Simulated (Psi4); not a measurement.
# UB3LYP-star/pcseg-3 (density fitting) run of C2H2N (SMILES [CH2]C#N)

Aim: the vertical ionisation energy of C2H2N at UB3LYP*/pcseg-3 (density fitting), from 2 runs. 

Program for the calculation: Psi4 1.11.

1 further run of the same task is left out (set aside as unsound or not needed).

### Step 1. The structure to begin with

The species is C2H2N (5 atoms), meant as a doublet with charge 0. SMILES: `[CH2]C#N`. Geometry: relaxed at PBE0-D4/def2-TZVP.

Bond lengths: C1–C2 1.376 Å, C2–N3 1.165 Å, C1–H4 1.081 Å, C1–H5 1.081 Å. Angles: C1–C2–N3 180.0°, C2–C1–H4 120.0°, C2–C1–H5 120.0°, H4–C1–H5 119.9°.

### Step 2. A single-point energy at UB3LYP-star/pcseg-3 (density fitting)

input.json reads:

```json
{
 "schema_name": "qcschema_input",
 "schema_version": 1,
 "molecule": {
  "schema_name": "qcschema_molecule",
  "schema_version": 2,
  "symbols": ["C", "C", "N", "H", "H"],
  "geometry": [-0.57428777, 0.64628633, -0.59979907, 0.86568354, -0.99021649, 0.81844038, 2.08436792, -2.37519677, 2.01879442, -2.1866021, -0.05121158, -1.64330584, -0.09486425, 2.63106568, -0.67198661],
  "molecular_charge": 0,
  "molecular_multiplicity": 2,
  "fix_symmetry": "c1"
 },
 "driver": "energy",
 "model": {
  "method": "b3lyps",
  "basis": "pcseg-3"
 },
 "keywords": {
  "reference": "uks",
  "scf_type": "df"
 }
}
```

The run is started by

```bash
psi4 --qcschema input.json -n 1 --memory 1600MB
```

stdout:

```text
[...]
  Running in c1 symmetry.
[...]
  Nuclear repulsion =   53.104677035516858
[...]
  Multiplicity = 2
[...]
  Nalpha       = 11
  Nbeta        = 10
[...]
    Number of basis functions: 246
[...]
   @DF-UKS iter   1:  -131.83926923713307   -4.82875e-01   2.84206e-03 DIIS/ADIIS
[...]
   @DF-UKS iter   9:  -132.07334399093628   -7.28121e-07   7.17130e-07 DIIS
[...]
   @S^2 Observed:                7.640521013E-01
[...]
    Orbital Energies [Eh]
    ---------------------
    Alpha Occupied:
       1A    -14.254006     2A    -10.173392     3A    -10.153929
       4A     -0.911806     5A     -0.768858     6A     -0.529723
       7A     -0.485244     8A     -0.395774     9A     -0.377670
      10A     -0.343220    11A     -0.263762
    Alpha Virtual:
      12A     -0.009596    13A     -0.008307    14A      0.035577
      15A      0.039646    16A      0.044240    17A      0.067336
      18A      0.089846    19A      0.099654    20A      0.111079
      21A      0.124671    22A      0.170093    23A      0.177064
      24A      0.195919    25A      0.233201    26A      0.236380
[...]
  @DF-UKS Final Energy:  -132.07334399093628
   => Energetics <=
    Nuclear Repulsion Energy =             53.1046770355168576
    One-Electron Energy =                -282.1766990126849350
    Two-Electron Energy =                 112.6847285459853651
    DFT Exchange-Correlation Energy =     -15.6860505597535553
    Empirical Dispersion Energy =           0.0000000000000000
    VV10 Nonlocal Energy =                  0.0000000000000000
    Total Energy =                       -132.0733439909362801
[...]
 Multipole Moments:
 ------------------------------------------------------------------------------------
     Multipole            Electronic (a.u.)      Nuclear  (a.u.)        Total (a.u.)
 ------------------------------------------------------------------------------------
 L = 1.  Multiply by 2.5417464519 to convert [e a0] to [Debye]
 Dipole X            :          1.1289764           -1.8871716           -0.7581951
 Dipole Y            :         -1.2829640            2.1446184            0.8616544
 Dipole Z            :          1.1119035           -1.8586655           -0.7467620
 Magnitude           :                                                    1.3692924
[...]
```

The result, in JSON:

```text
{
 "driver": "energy",
 "model": {
  "method": "b3lyps",
  "basis": "pcseg-3"
 },
 "success": true,
 "return_result": -132.07334399093628,
 "properties": {
  "calcinfo_nbasis": 246,
  "calcinfo_nmo": 246,
  "calcinfo_nalpha": 11,
  "calcinfo_nbeta": 10,
  "calcinfo_natom": 5,
  "nuclear_repulsion_energy": 53.10467703551685,
  "return_energy": -132.07334399093628,
  "scf_one_electron_energy": -282.17669901268494,
  "scf_two_electron_energy": 112.68472854598537,
  "scf_xc_energy": -15.686050559753555,
  "scf_dipole_moment": [-0.7581951279234505, 0.861654388683192, -0.7467620457544006],
  "scf_total_energy": -132.07334399093628,
  "scf_iterations": 9
 }
}
```

Run time: 23 s. Hardware: 1 thread of Intel Xeon Platinum 8488C (Sapphire Rapids), shared host; peak memory 0.98 GiB.

### Step 3. The singlet cation at the same level

c2h2n_ase.py reads:

```python
import numpy as np
from ase.calculators.psi4 import Psi4
from ase import Atoms

mol = Atoms(['C', 'C', 'N', 'H', 'H'], positions=[
    [-0.303900, 0.342000, -0.317400],
    [0.458100, -0.524000, 0.433100],
    [1.103000, -1.256900, 1.068300],
    [-1.157100, -0.027100, -0.869600],
    [-0.050200, 1.392300, -0.355600],
])
calc = Psi4(atoms=mol, method='b3lyps', basis='pcseg-3', memory='1600MB', num_threads=1, charge=1, multiplicity=1, label='calc', reference='uks')
calc.psi4.set_options({'scf_type': 'df'})
mol.calc = calc

print(f'energy: {mol.get_potential_energy():.6f} eV')
```

The run is started by

```bash
python c2h2n_ase.py
```

calc.dat:

```text
[...]
  Running in c1 symmetry.
[...]
  Nuclear repulsion =   53.104677053252523
[...]
  Multiplicity = 1
[...]
  Nalpha       = 10
  Nbeta        = 10
[...]
    Number of basis functions: 246
[...]
   @DF-UKS iter   1:  -131.59332639561165   -2.36932e-01   1.94286e-03 ADIIS/DIIS
[...]
   @DF-UKS iter   8:  -131.69564391818028   -2.14317e-07   3.96302e-07 DIIS
[...]
   @S^2 Observed:                1.314504061E-13
[...]
    Orbital Energies [Eh]
    ---------------------
    Alpha Occupied:
       1A    -14.581089     2A    -10.533973     3A    -10.453921
       4A     -1.210944     5A     -1.072646     6A     -0.832811
       7A     -0.784162     8A     -0.671859     9A     -0.656979
      10A     -0.630168
    Alpha Virtual:
      11A     -0.490897    12A     -0.282728    13A     -0.224018
      14A     -0.206611    15A     -0.142358    16A     -0.137087
      17A     -0.112342    18A     -0.111849    19A     -0.074791
      20A     -0.069979    21A     -0.053372    22A     -0.037134
      23A      0.012540    24A      0.017780    25A      0.018966
[...]
  @DF-UKS Final Energy:  -131.69564391818028
   => Energetics <=
    Nuclear Repulsion Energy =             53.1046770532525230
    One-Electron Energy =                -275.7048111966123543
    Two-Electron Energy =                 106.2927502029129698
    DFT Exchange-Correlation Energy =     -15.3882599777334104
    Empirical Dispersion Energy =           0.0000000000000000
    VV10 Nonlocal Energy =                  0.0000000000000000
    Total Energy =                       -131.6956439181802807
[...]
 Multipole Moments:
 ------------------------------------------------------------------------------------
     Multipole            Electronic (a.u.)      Nuclear  (a.u.)        Total (a.u.)
 ------------------------------------------------------------------------------------
 L = 1.  Multiply by 2.5417464519 to convert [e a0] to [Debye]
 Dipole X            :          0.7456146           -1.8871716           -1.1415570
 Dipole Y            :         -0.8473167            2.1446184            1.2973016
 Dipole Z            :          0.7343244           -1.8586655           -1.1243411
 Magnitude           :                                                    2.0616224
[...]
```

Standard output:

```text
energy: -3583.621004 eV
```

Run time: 25 s. Hardware: 1 thread of Intel Xeon Platinum 8488C (Sapphire Rapids), shared host; peak memory 1 GiB.

### Step 4. Results

Level: UB3LYP*/pcseg-3 (density fitting).

| quantity | value |
| --- | --- |
| doublet C2H2N: total energy | -132.07334 Eh |
| doublet C2H2N: dipole moment | 3.48 D |
| doublet C2H2N: HOMO energy (highest over α and β) | -7.18 eV |
| doublet C2H2N: LUMO energy (lowest over α and β) | -4.15 eV |
| doublet C2H2N: ⟨S²⟩ | 0.764 |
| singlet cation: total energy | -131.69564 Eh |
| singlet cation: HOMO energy | -17.15 eV |
| singlet cation: LUMO energy | -13.36 eV |
| singlet cation: HOMO–LUMO gap | 3.79 eV |
| vertical ionisation energy (to the singlet cation) | 10.278 eV |

In words: The vertical ionisation energy comes to 10.28 eV (237 kcal/mol). Only the singlet of the ionised species was computed; a triplet could lie lower.
